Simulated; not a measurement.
## AlCl: from a trial structure to a relaxed crystal

Computed with an electronic-structure code, DFT PBE, scalar-relativistic, plane waves, PAW. Cutoff 420 eV, Γ-centred k mesh, Gaussian smearing, no spin polarisation in the final step.

The start puts AlCl on the FeB structure type (Pnma, No. 62), with Al in place of Fe, Cl in place of B, at a guessed volume.

```
Al Cl
1.0
     7.56768    0.00000    0.00000
     0.00000    4.05721    0.00000
     0.00000    0.00000    5.58176
Al Cl
4 4
Direct
  0.18000 0.25000 0.12500
  0.82000 0.75000 0.87500
  0.32000 0.75000 0.62500
  0.68000 0.25000 0.37500
  0.03600 0.25000 0.61000
  0.96400 0.75000 0.39000
  0.46400 0.75000 0.11000
  0.53600 0.25000 0.89000
```

Cell and atoms relax at zero pressure; the relaxation can't lower the symmetry of the start. After a coarse first stage the cell is made exact in the group found at 0.06 Å.

Formation energies are uncorrected and refer to the elements' standard structures at the same level (Cl₂ as a molecule).

**Question.** Describe the relaxed structure.

**Answer.** It ends in Pmmn (No. 59). Conventional cell: a = 3.228 Å, b = 3.406 Å, c = 8.829 Å. Around Al lie 2 Cl at 2.35 Å; Cl is coordinated by 2 Al at 2.35 Å.

```cif
data_structure
_symmetry_space_group_name_H-M 'Pmmn:1'
_symmetry_Int_Tables_number 59
_cell_length_a 3.2284
_cell_length_b 3.4056
_cell_length_c 8.8290
_cell_angle_alpha 90.000
_cell_angle_beta 90.000
_cell_angle_gamma 90.000
_cell_volume 97.07
loop_
_atom_site_label
_atom_site_type_symbol
_atom_site_symmetry_multiplicity
_atom_site_Wyckoff_symbol
_atom_site_fract_x
_atom_site_fract_y
_atom_site_fract_z
_atom_site_occupancy
Al1 Al 2 a 0.50000 0.50000 0.41328 1
Cl1 Cl 2 b 0.50000 0.00000 0.78062 1
```

**Question.** What are its volume, energy, density and gap?

**Answer.** The volume per atom is 24.3 Å³. The density is 2.1 g/cm³, the energy over the elements is -0.80 eV/atom and the gap on the 2×12×12 mesh is 0 eV (a metal).

The final run used a 2×12×12 mesh on its 8-atom cell and 0.10 eV smearing. The k mesh leaves about 4 meV/atom of noise in metals. Weakly bound directions are ill-defined at this level, which has no dispersion term. A structure relaxed within its symmetry needn't be a true minimum. The steps took about 17 core-minutes in all.